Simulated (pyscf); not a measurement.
Four-centre exchange: F–SiH₃ + F–N(F)–F → F–N(F)–F + F–SiH₃

Gas phase, singlet surface, charge 0. Bonds broken: F1–Si6, N2–F5. Bonds formed: F1–N2, F5–Si6. Structures and frequencies: ωB97X-D3(BJ)/def2-SVP in PySCF.

Transition state (Å):

```xyz
9

F     -0.9434     0.7920     0.7620
N     -2.1958    -0.7802     0.3204
F     -1.5006    -1.5530     1.0533
F     -2.6186    -1.5340    -0.6419
F     -0.5919    -0.4961    -1.0557
Si     0.1414     1.0630    -0.7321
H      0.9330     0.9044    -2.0166
H     -0.6785     2.2632    -1.0705
H      1.2629     1.2221     0.2438
```

One imaginary mode, 509i cm⁻¹; descent along it reached the two sides named.

```tsv
bond	change	reactant side (Å)	saddle	product side
F1–Si6	breaks	1.631	1.866	3.1
N2–F5	breaks	1.368	2.132	3.2
F1–N2	forms	2.9	2.058	1.367
F5–Si6	forms	3.1	1.753	1.629
```

Electronic energies relative to the separated reactants (kJ/mol):

```csv
level,barrier,reaction energy,reverse barrier
ωB97X-D3(BJ)/def2-TZVP,301.2,0.0,301.2
r²SCAN/def2-TZVP,232.6,0.0,232.6
B3LYP-D3(BJ)/def2-TZVP,267.2,0.0,267.2
PBE0-D3(BJ)/def2-TZVP,282.1,0.0,282.1
M06-2X/def2-TZVP,317.7,0.0,317.7
ωB97M-D3(BJ)/def2-TZVP,293.3,0.0,293.3
HF/def2-TZVP,403.7,0.0,403.7
```

With ωB97M-D3(BJ)/def2-TZVP energies and thermal terms (ideal gas, 1 atm, RRHO with modes under 100 cm⁻¹ raised to 100, one conformer, R ln 2 for chiral ones without a mode under 150 cm⁻¹), in kJ/mol:

| T (K) | ΔH‡ | ΔG‡ | ΔH | ΔG |
|---|---|---|---|---|
| 298 | 293.2 | 337.3 | 0.0 | 0.0 |
| 600 | 296.3 | 380.8 | 0.0 | 0.0 |
| 900 | 299.1 | 422.4 | 0.0 | 0.0 |
| 1200 | 301.9 | 463.0 | 0.0 | 0.0 |

The same reactants have a lower exit, to F–SiH₂–F + F–NH–F (barrier +244.6 kJ/mol at ωB97M-D3(BJ)/def2-TZVP, against +293.3 kJ/mol here). One saddle was located; it need not be the lowest between these sides. One closed-shell reference is unstable to symmetry breaking; treat the single-reference values with care.
